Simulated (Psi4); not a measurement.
**CF+ (SMILES [C+]F): MP2/aug-cc-pVTZ**

Aim: the vertical ionisation energy of CF+ at MP2/aug-cc-pVTZ, from 2 runs. 

The calculation is run with Psi4 1.11.

3 further runs of the same task are left out: 1 that didn't finish, 2 set aside as unsound or not needed.

## Step 1: Starting point

The species is CF+ (2 atoms), meant as a singlet with charge +1. SMILES: `[C+]F`. The shape is that of a PBE0-D4/def2-TZVP optimisation.

Bond lengths: C1–F2 1.153 Å.

## Step 2: A single-point energy at MP2/aug-cc-pVTZ

The input, job.in:

```
memory 2200 MB

molecule mol {
  1 1
  C      0.93025548    -0.30392465     0.47842196
  F     -0.93025548     0.30392465    -0.47842196
  units au
  symmetry c1
}

set puream true
set e_convergence 1e-09
set d_convergence 1e-08
set scf_type pk
set num_frozen_docc 2
set mp2_type conv

energy('mp2/aug-cc-pVTZ')
print_variables()
```

Launch:

```bash
$ psi4 -n 1 job.in job.out
```

job.out, cut to the lines that bear on the results:

```text
[...]
  Running in c1 symmetry.
[...]
  Nuclear repulsion =   24.785948848414900
[...]
  Multiplicity = 1
[...]
  Nalpha       = 7
  Nbeta        = 7
[...]
    Number of basis functions: 92
[...]
   @RHF iter   1:  -136.84607592472776   -1.11724e-01   3.44600e-03 ADIIS/DIIS
[...]
   @RHF iter   9:  -136.90141116576564   -4.95106e-11   7.51057e-09 DIIS
[...]
    Orbital Energies [Eh]
    ---------------------
    Doubly Occupied:
       1A    -26.858862     2A    -11.880204     3A     -2.224424
       4A     -1.374819     5A     -1.200654     6A     -1.200654
       7A     -0.973107
[...]
  @RHF Final Energy:  -136.90141116576564
   => Energetics <=
    Nuclear Repulsion Energy =             24.7859488484149004
    One-Electron Energy =                -231.9492703913346929
    Two-Electron Energy =                  70.2619103771541518
    Total Energy =                       -136.9014111657656372
[...]
 Multipole Moments:
 ------------------------------------------------------------------------------------
     Multipole            Electronic (a.u.)      Nuclear  (a.u.)        Total (a.u.)
 ------------------------------------------------------------------------------------
 L = 1.  Multiply by 2.5417464519 to convert [e a0] to [Debye]
 Dipole X            :         -0.0000000           -0.0000000           -0.0000000
 Dipole Y            :         -0.0000000           -0.0000000           -0.0000000
 Dipole Z            :          0.1244314            0.4210233            0.5454546
 Magnitude           :                                                    0.5454546
[...]
	SCS-MP2 Total Energy (a.u.)        :  -137.25083766392009
	SOS-MP2 Total Energy (a.u.)        :  -137.24831055756698
	SCSN-MP2 Total Energy (a.u.)       :  -137.05564880951869
[...]
	SOS-PI-MP2 Total Energy (a.u.)     :  -137.27499512616708
[...]
	MP2 Total Energy (a.u.)            :  -137.25589187662638
[...]
```

It took 12 s on 1 thread of Intel Xeon at 2.50GHz (Skylake/Cascade Lake), shared host; peak memory 0.49 GiB.

## Step 3: Doublet [CF]2+ at the same level

The input, job.inp:

```
memory 2200 mb

molecule m {
  2 2
  C      0.492270    -0.160830     0.253170
  F     -0.492270     0.160830    -0.253170
  units angstrom
  symmetry c1
  no_reorient
  no_com
}

set {
  basis aug-cc-pVTZ
  reference uhf
  puream true
  e_convergence 1e-09
  d_convergence 1e-08
  scf_type pk
  num_frozen_docc 2
  mp2_type conv
  maxiter 100
}

result, w = energy("mp2", return_wfn=True)
```

Launch:

```bash
$ psi4 -n 1 job.inp job.out
```

job.out, cut to the lines that bear on the results:

```text
[...]
  Running in c1 symmetry.
[...]
  Nuclear repulsion =   24.785948803402469
[...]
  Multiplicity = 2
[...]
  Nalpha       = 7
  Nbeta        = 6
[...]
    Number of basis functions: 92
[...]
   @UHF iter   1:  -135.82352269865899    9.10830e-01   5.62676e-03 DIIS/ADIIS
[...]
   @UHF iter  13:  -135.98363474738605   -1.35572e-11   4.25006e-09 DIIS
[...]
   @S^2 Observed:                7.735156214E-01
[...]
    Orbital Energies [Eh]
    ---------------------
    Alpha Occupied:
       1A    -27.303996     2A    -12.498489     3A     -2.633008
       4A     -1.787910     5A     -1.586461     6A     -1.581717
       7A     -1.581717
    Alpha Virtual:
       8A     -0.750005     9A     -0.750005    10A     -0.378263
      11A     -0.313253    12A     -0.279461    13A     -0.279461
      14A     -0.216823    15A     -0.200885    16A     -0.200885
      17A     -0.163566    18A     -0.163566    19A     -0.155141
      20A     -0.080949    21A     -0.080949    22A     -0.069329
      23A     -0.015742    24A      0.009452    25A      0.009452
[...]
  @UHF Final Energy:  -135.98363474738605
   => Energetics <=
    Nuclear Repulsion Energy =             24.7859488034024693
    One-Electron Energy =                -225.2057704639445888
    Two-Electron Energy =                  64.4361869131560638
    Total Energy =                       -135.9836347473860485
  UHF NO Occupations:
  HONO-2 :    5  A 1.9942342
  HONO-1 :    6  A 1.9942342
[...]
 Multipole Moments:
 ------------------------------------------------------------------------------------
     Multipole            Electronic (a.u.)      Nuclear  (a.u.)        Total (a.u.)
 ------------------------------------------------------------------------------------
 L = 1.  Multiply by 2.5417464519 to convert [e a0] to [Debye]
 Dipole X            :          3.9977121           -2.7907664            1.2069457
 Dipole Y            :         -1.3060963            0.9117740           -0.3943224
 Dipole Z            :          2.0559871           -1.4352659            0.6207212
 Magnitude           :                                                    1.4133304
[...]
	SCS-MP2 Total Energy (a.u.)        :  -136.30446184704823
	SOS-MP2 Total Energy (a.u.)        :  -136.27446700960539
	SCSN-MP2 Total Energy (a.u.)       :  -136.14200748908428
[...]
	SOS-PI-MP2 Total Energy (a.u.)     :  -136.32293905330863
[...]
	MP2 Total Energy (a.u.)            :  -136.31597947823073
[...]
```

Wall time 11 s (1 thread of Intel Xeon at 2.50GHz (Skylake/Cascade Lake), shared host); peak memory 0.49 GiB.

## Step 4: Results

Level: MP2/aug-cc-pVTZ, 2 core orbitals frozen.

| quantity | value |
| --- | --- |
| singlet CF+: total energy | -137.25589 Eh |
| singlet CF+: HOMO energy (Hartree–Fock orbitals) | -26.48 eV |
| singlet CF+: LUMO energy (Hartree–Fock orbitals) | -7.42 eV |
| singlet CF+: HOMO–LUMO gap (Hartree–Fock orbitals) | 19.06 eV |
| singlet CF+: correlation energy (2 core orbitals frozen) | -354.5 mEh |
| doublet [CF]2+: total energy | -136.31598 Eh |
| doublet [CF]2+: HOMO energy (Hartree–Fock orbitals) (highest over α and β) | -43.04 eV |
| doublet [CF]2+: LUMO energy (Hartree–Fock orbitals) (lowest over α and β) | -23.56 eV |
| doublet [CF]2+: correlation energy (2 core orbitals frozen) | -332.3 mEh |
| doublet [CF]2+: ⟨S²⟩ of the reference determinant | 0.774 |
| vertical ionisation energy (to the doublet dication) | 25.576 eV |

**Reading.** Removing an electron at fixed nuclei costs 25.58 eV (590 kcal/mol).
